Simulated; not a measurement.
Working through vertical energies of changing the electron count of C2H7NO, SMILES CNCO

Computed with the program's Python interface.

Run as a notebook:

In [1]:
```python
import dft
from rdkit import Chem
from rdkit.Chem import AllChem
```

In [2]:
```python
def energy(molecule, charge=0, unpaired=0):
    calc = (
        molecule.calculation()
        .basis(gaussian="def2-SVPD")
        .functional("cam_b3lyp")
        .accuracy("medium")
    )
    if charge:
        calc = calc.charge(charge)
    if unpaired:
        calc = calc.spin("collinear", total=unpaired)
    return calc.run(threads=1, pin="off").report["free_energy_ev"]
```

In [3]:
```python
# a force-field geometry from the SMILES
rd = Chem.AddHs(Chem.MolFromSmiles("CNCO"))
AllChem.EmbedMolecule(rd, randomSeed=818)
AllChem.UFFOptimizeMolecule(rd)
system = dft.Crystal.molecule()
for atom, xyz in zip(rd.GetAtoms(), rd.GetConformer().GetPositions()):
    system = system.atom(atom.GetSymbol(), xyz.round(5).tolist())
```

In [4]:
```python
# total-energy differences at one geometry
parent = energy(system, 0, 0)
cation = energy(system, 1, 1)
print(f"E(N)   = {parent:.5f} eV")
print(f"E(N-1) = {cation:.5f} eV  (1 unpaired)")
print(f"vertical ionisation energy {cation - parent:.3f} eV")
anion = energy(system, -1, 1)
print(f"E(N+1) = {anion:.5f} eV  (1 unpaired)")
print(f"vertical electron affinity {parent - anion:.3f} eV" + ("" if anion < parent else " (unbound in this basis)"))
print(f"fundamental gap IP - EA = {cation + anion - 2 * parent:.3f} eV")
```
```text
E(N)   = -5718.35837 eV
E(N-1) = -5709.14994 eV  (1 unpaired)
vertical ionisation energy 9.208 eV
E(N+1) = -5716.64578 eV  (1 unpaired)
vertical electron affinity -1.713 eV (unbound in this basis)
fundamental gap IP - EA = 10.921 eV
```

At this unrelaxed geometry removing an electron costs 9.21 eV and an added one is unbound in this basis (by 1.71 eV).

What to keep in mind:
- The settings weren't tested for convergence.
- The geometry is a force-field or estimated start, not a minimum of this method, and the basis set is short of its limit. All parts are taken at fixed geometry, without zero-point energy. At an unrelaxed start these energies can be a whole eV from those at the minimum, and a small affinity can change sign.
- A negative electron affinity means that the anion is unbound here; its size hangs on the basis and tends to about zero as the basis grows, and so does its part in any gap built on it.
- It ran for 32 s on 1 thread of Arm Neoverse V1 (shared host), peak memory 0.52 GiB.
